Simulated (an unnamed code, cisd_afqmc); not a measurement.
System: C2H6S, charge 0, singlet. C2H6S (SMILES C(S)C).
B3LYP-D3(BJ)/def2-TZVP minimum from the unnamed code:
```xyz
9

C      1.5260     0.6696    -0.0051
C      0.0131     0.8318     0.0111
S     -0.7684    -0.8280    -0.0040
H     -2.0453    -0.4120     0.0134
H     -0.3062     1.3641     0.9064
H     -0.3226     1.3880    -0.8635
H      2.0088     1.6484     0.0036
H      1.8712     0.1133     0.8677
H      1.8548     0.1370    -0.8989
```
Charge 0, spin multiplicity 1.

Atomisation energy term by term, kcal/mol (programs: unnamed code, cisd_afqmc). Radicals and triplets start from unrestricted determinants; spin-orbit coupling is neglected. Correlated methods leave the cores frozen. Rows without X2C or -DK are non-relativistic. AFQMC is phaseless with a CISD trial state; ± is one standard error, without the phaseless bias. Outlying blocks are dropped, and bars are widened where a walk drifts. Over all cases where full CI ran beside it in this data, AFQMC minus full CI had a median of +0.1 mEh and passed +0.4 mEh in a tenth of the cases. CBS(X,Y): correlation extrapolated as X^-3, Hartree-Fock from the larger set. A bracket is a step between two methods taken in the basis named. '+ core + X2C': CCSD(T) terms for core correlation (cc-pwCVTZ, 1s frozen past Ne) and scalar relativity (cc-pVTZ-DK). For partners of very few electrons the exact lower level stands in for a higher one.

```
term                                                basis  kcal/mol
-----------------------  --------------------------------  --------
Hartree-Fock                                  cc-pV(Q+d)Z    575.28
CCSD correlation             CBS(cc-pV(T+d)Z,cc-pV(Q+d)Z)    183.44
(T)                          CBS(cc-pV(T+d)Z,cc-pV(Q+d)Z)     10.29
CCSDT(Q) - CCSD(T)                            cc-pV(D+d)Z      0.40
core correlation                                cc-pwCVTZ      2.63
scalar relativity                         X2C, cc-pVTZ-DK     -0.76
minus zero-point energy  B3LYP-D3(BJ)/def2-TZVP, harmonic    -46.84
sum: D0                                                       724.4
```

The step beyond CCSD(T) by other levels: AFQMC/CISD in cc-pV(D+d)Z 0.70 ± 0.28 kcal/mol.
